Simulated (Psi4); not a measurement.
# HBS (hydrogen boron sulfide) at SCAN/cc-pVDZ (sweep point 1)

What is the vertical electron affinity of HBS (hydrogen boron sulfide) at SCAN/cc-pVDZ (sweep point 1)? 

The results are computed with Psi4 1.11.

### 1 The system as given

HBS has 3 atoms, charge 0, and is taken as a singlet. SMILES: `B=S`. Geometry: relaxed at PBE0-D4/def2-TZVP.

Bond lengths: B1–S2 1.598 Å, B1–H3 1.175 Å. Angles: S2–B1–H3 180.0°.

### 2 The energy at SCAN/cc-pVDZ (sweep point 1)

Contents of input.in:

```
memory 1600 mb

molecule m {
  0 1
  B     -0.07305681    -0.02751441     0.25464060
  S      0.75432198     0.27899917    -2.63293651
  H     -0.68126517    -0.25148475     2.37827702
  units bohr
  symmetry c1
}

set globals {
  basis                cc-pVDZ
  puream               true
  scf_type             pk
  dft_radial_points    99
  dft_spherical_points 590
}

energy('scan')
print_variables()
```

The run is started by

```sh
$ psi4 -n 1 input.in input.out
```

input.out, cut to the lines that bear on the results:

```text
[...]
  Running in c1 symmetry.
[...]
  Nuclear repulsion =   31.801084817391228
[...]
  Multiplicity = 1
[...]
  Nalpha       = 11
  Nbeta        = 11
[...]
    Number of basis functions: 37
[...]
   @RKS iter   1:  -423.59250337869389   -2.68676e-01   8.52388e-03 DIIS/ADIIS
[...]
   @RKS iter   8:  -423.66996827936805   -1.64664e-09   1.94248e-07 DIIS
[...]
    Orbital Energies [Eh]
    ---------------------
    Doubly Occupied:
       1A    -88.543626     2A     -7.861025     3A     -6.699446
       4A     -5.804439     5A     -5.803108     6A     -5.803108
       7A     -0.699571     8A     -0.453310     9A     -0.354768
      10A     -0.279866    11A     -0.279866
[...]
  @RKS Final Energy:  -423.66996827936805
   => Energetics <=
    Nuclear Repulsion Energy =             31.8010848173912279
    One-Electron Energy =                -646.5947613427897522
    Two-Electron Energy =                 221.2278862642782826
    DFT Exchange-Correlation Energy =     -30.1041780182478220
    Empirical Dispersion Energy =           0.0000000000000000
    VV10 Nonlocal Energy =                  0.0000000000000000
    Total Energy =                       -423.6699682793680495
[...]
 Multipole Moments:
 ------------------------------------------------------------------------------------
     Multipole            Electronic (a.u.)      Nuclear  (a.u.)        Total (a.u.)
 ------------------------------------------------------------------------------------
 L = 1.  Multiply by 2.5417464519 to convert [e a0] to [Debye]
 Dipole X            :          0.5122100           -1.0652455           -0.5530355
 Dipole Y            :          0.0524579           -0.1098396           -0.0573817
 Dipole Z            :         -0.0000000            0.0000000           -0.0000000
 Magnitude           :                                                    0.5560044
[...]
```

Wall time 9.3 s (1 thread of Intel Xeon at 2.70GHz, shared host); peak memory 0.75 GiB.

### 3 The doublet anion, same level

Contents of bhs.dat:

```
memory 1600 mb

molecule {
  -1 2
  B     -0.07305681    -0.02751441     0.25464060
  S      0.75432198     0.27899917    -2.63293651
  H     -0.68126517    -0.25148475     2.37827702
  units bohr
  symmetry c1
}

set basis cc-pVDZ
set reference uks
set puream true
set scf_type pk
set dft_radial_points 99
set dft_spherical_points 590
set maxiter 100

e_tot, wfn = energy("scan", return_wfn=True)
```

The run is started by

```sh
$ psi4 -n 1 bhs.dat bhs.out
```

bhs.out, cut to the lines that bear on the results:

```text
[...]
  Running in c1 symmetry.
[...]
  Nuclear repulsion =   31.801084817391228
[...]
  Multiplicity = 2
[...]
  Nalpha       = 12
  Nbeta        = 11
[...]
    Number of basis functions: 37
[...]
   @UKS iter   1:  -423.40924415452849   -8.54165e-02   1.36897e-02 DIIS/ADIIS
[...]
   @UKS iter   9:  -423.62505885005237   -8.24991e-09   4.18506e-07 DIIS
[...]
   @S^2 Observed:                7.552762660E-01
[...]
    Orbital Energies [Eh]
    ---------------------
    Alpha Occupied:
       1A    -88.265101     2A     -7.581593     3A     -6.397450
       4A     -5.525744     5A     -5.524953     6A     -5.522512
       7A     -0.427969     8A     -0.192607     9A     -0.091227
      10A     -0.023219    11A     -0.022722    12A      0.159371
    Alpha Virtual:
      13A      0.183627    14A      0.287279    15A      0.431513
      16A      0.462843    17A      0.490861    18A      0.516179
      19A      0.520595    20A      0.730893    21A      0.740629
      22A      0.752038    23A      0.783347    24A      0.787686
      25A      0.832318    26A      0.833865    27A      0.913528
[...]
  @UKS Final Energy:  -423.62505885005237
   => Energetics <=
    Nuclear Repulsion Energy =             31.8010848173912279
    One-Electron Energy =                -652.5799887563134689
    Two-Electron Energy =                 227.5349778120462361
    DFT Exchange-Correlation Energy =     -30.3811327231763855
    Empirical Dispersion Energy =           0.0000000000000000
    VV10 Nonlocal Energy =                  0.0000000000000000
    Total Energy =                       -423.6250588500523691
[...]
 Multipole Moments:
 ------------------------------------------------------------------------------------
     Multipole            Electronic (a.u.)      Nuclear  (a.u.)        Total (a.u.)
 ------------------------------------------------------------------------------------
 L = 1.  Multiply by 2.5417464519 to convert [e a0] to [Debye]
 Dipole X            :          1.6578427           -1.0652455            0.5925972
 Dipole Y            :          0.1720018           -0.1098396            0.0621622
 Dipole Z            :         -0.0000000            0.0000000           -0.0000000
 Magnitude           :                                                    0.5958486
[...]
```

Wall time 13 s (1 thread of Intel Xeon at 2.70GHz, shared host); peak memory 0.75 GiB.

### 4 Outcome

At SCAN/cc-pVDZ (sweep point 1):

| quantity | value |
| --- | --- |
| singlet HBS: total energy | -423.66997 Eh |
| singlet HBS: dipole moment | 1.41 D |
| singlet HBS: HOMO energy | -7.62 eV |
| singlet HBS: LUMO energy | -1.70 eV |
| singlet HBS: HOMO–LUMO gap | 5.92 eV |
| doublet anion: total energy | -423.62506 Eh |
| doublet anion: HOMO energy (highest over α and β) | 4.34 eV |
| doublet anion: LUMO energy (lowest over α and β) | 5.00 eV |
| doublet anion: ⟨S²⟩ | 0.755 |
| vertical electron affinity (to the doublet anion) | -1.222 eV |

**Reading.** The anion lies 1.22 eV (28 kcal/mol) above the neutral: the electron isn't bound at this level, and such a value depends on the basis. Without diffuse functions anions come out too high. The HOMO (doublet anion) lies at positive energy, 4.34 eV, as semi-local functionals often give for anions; only total energies tell whether the electron is bound.
